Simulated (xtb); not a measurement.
xtb input (GFN2-xTB):

```bash
xtb mol.xyz --gfn 2 --sp --chrg 1 --uhf 1
```
mol.xyz:
```
5

C      0.00000000     0.00000000     0.00000000
F      0.76292155     0.76566412     0.76815773
F     -0.78426309    -0.74930884     0.76277441
F     -0.74667016     0.76533291    -0.78428715
F      0.76801170    -0.78168819    -0.74664498
```

End of the output:

```
         :::::::::::::::::::::::::::::::::::::::::::::::::::::
         ::                     SUMMARY                     ::
         :::::::::::::::::::::::::::::::::::::::::::::::::::::
         :: total energy             -20.335457382965 Eh    ::
         :: gradient norm              0.000691175516 Eh/a0 ::
         :: HOMO-LUMO gap             17.064857658575 eV    ::
         ::.................................................::
         :: SCC energy               -20.383508718420 Eh    ::
         :: -> isotropic ES            0.214284659776 Eh    ::
         :: -> anisotropic ES          0.023370725914 Eh    ::
         :: -> anisotropic XC         -0.026111299036 Eh    ::
         :: -> dispersion             -0.001281867926 Eh    ::
         :: repulsion energy           0.048051335455 Eh    ::
         :: add. restraining           0.000000000000 Eh    ::
         :: total charge               1.000000000038 e     ::
         :::::::::::::::::::::::::::::::::::::::::::::::::::::

           -------------------------------------------------
          |                Property Printout                |
           -------------------------------------------------

    * Orbital Energies and Occupations

         #    Occupation            Energy/Eh            Energy/eV
      -------------------------------------------------------------
         1        2.0000           -1.2610321             -34.3144
       ...           ...                  ...                  ...
         4        2.0000           -1.2436403             -33.8412
         5        2.0000           -1.0345820             -28.1524
         6        2.0000           -1.0013415             -27.2479
         7        2.0000           -1.0013414             -27.2479
         8        2.0000           -1.0013413             -27.2479
         9        2.0000           -0.9185664             -24.9955
        10        2.0000           -0.9185664             -24.9955
        11        1.9308           -0.9029590             -24.5708
        12        1.9308           -0.9029589             -24.5708
        13        1.9308           -0.9029589             -24.5708
        14        1.7358           -0.9014625             -24.5300
        15        1.7358           -0.9014624             -24.5300
        16        1.7358           -0.9014623             -24.5300 (HOMO)
        17                         -0.2743403              -7.4652 (LUMO)
        18                         -0.2493416              -6.7849
Note: The following floating-point exceptions are signalling: IEEE_UNDERFLOW_FLAG IEEE_DENORMAL
normal termination of xtb
        19                         -0.2493416              -6.7849
        20                         -0.2493415              -6.7849
      -------------------------------------------------------------
                  HL-Gap            0.6271220 Eh           17.0649 eV
             Fermi-level           -0.7441952 Eh          -20.2506 eV

     #   Z          covCN         q      C6AA      α(0)
     1   6 C        3.137     0.633    16.822     6.713
     2   9 F        0.791     0.092     8.619     3.468
     3   9 F        0.791     0.092     8.619     3.468
     4   9 F        0.791     0.092     8.619     3.468
     5   9 F        0.791     0.092     8.619     3.468

 Mol. C6AA /au·bohr⁶  :        247.471454
 Mol. C8AA /au·bohr⁸  :       4909.422134
 Mol. α(0) /au        :         20.584958

Wiberg/Mayer (AO) data.
largest (>0.10) Wiberg bond orders for each atom

 ---------------------------------------------------------------------------
     #   Z sym  total        # sym  WBO       # sym  WBO       # sym  WBO
 ---------------------------------------------------------------------------
     1   6 C    3.888 --     2 F    0.972     4 F    0.972     3 F    0.972
                             5 F    0.972
     2   9 F    1.144 --     1 C    0.972
     3   9 F    1.144 --     1 C    0.972
     4   9 F    1.144 --     1 C    0.972
     5   9 F    1.144 --     1 C    0.972
 ---------------------------------------------------------------------------

Topologies differ in total number of bonds
Writing topology from bond orders to xtbtopo.mol

molecular dipole:
                 x           y           z       tot (Debye)
 q only:       -0.000       0.000       0.000
   full:        0.000       0.000       0.000       0.000
molecular quadrupole (traceless):
                xx          xy          yy          xz          yz          zz
 q only:       -0.000       0.000      -0.000       0.000      -0.000       0.000
  q+dip:        0.000       0.000       0.000       0.000       0.000      -0.000
   full:       -0.000       0.000      -0.000       0.000       0.000       0.000

           -------------------------------------------------
          | TOTAL ENERGY              -20.335457382965 Eh   |
          | GRADIENT NORM               0.000691175516 Eh/α |
          | HOMO-LUMO GAP              17.064857658575 eV   |
           -------------------------------------------------

------------------------------------------------------------------------
------------------------------------------------------------------------
 total:
 SCF:
```
